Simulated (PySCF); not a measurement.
Atoms are numbered as in `[CH3:1][C:2]([CH3:3])([CH3:4])[NH2:5]`. Hydrogens are named by the atom that carries them.

GIAO shifts from PySCF 2.14 on PBE0-D3(BJ)/def2-TZVP geometries (one conformer, non-relativistic, equivalent nuclei averaged), against TMS at the same level and in the same medium; PCM means IEF-PCM chloroform.

Measured (solution, not stated per compound (mostly CDCl3 or CCl4); Pretsch, Buehlmann, Badertscher, Structure Determination of Organic Compounds, 4th ed. (2009)): C2 47.2, C1/C3/C4 32.9, H(C1)/H(C3)/H(C4) 1.15 ppm.

Which unscaled values do B97-2/pcSseg-2, gas; WP04/pcSseg-2, PCM; wB97X-D/pcSseg-2, PCM give, and how close are they?

## Answers


| atoms | measured | B97-2/pcSseg-2, gas | WP04/pcSseg-2, PCM | wB97X-D/pcSseg-2, PCM |
| --- | --- | --- | --- | --- |
| C2 | 47.2 | 50.9 | 56.7 | 51.6 |
| C1/C3/C4 | 32.9 | 34.7 | 34.3 | 35.5 |
| H(C1)/H(C3)/H(C4) | 1.15 | 1.07 | 1.04 | 1.08 |

Mean absolute error for ¹³C: B97-2/pcSseg-2, gas 2.8, WP04/pcSseg-2, PCM 5.4, wB97X-D/pcSseg-2, PCM 3.5 ppm.

Mean absolute error for ¹H: B97-2/pcSseg-2, gas 0.08, WP04/pcSseg-2, PCM 0.11, wB97X-D/pcSseg-2, PCM 0.07 ppm.

Wall-clock times with 16 atoms in the input: WP04/pcSseg-2 NMR shielding, 48 s; B97-2/pcSseg-2 NMR shielding, 51 s; wB97X-D/pcSseg-2 NMR shielding, 62 s. They ran on one thread of Intel Xeon 6975P-C. Each time covers all that its run computed. The hosts were shared with other jobs.
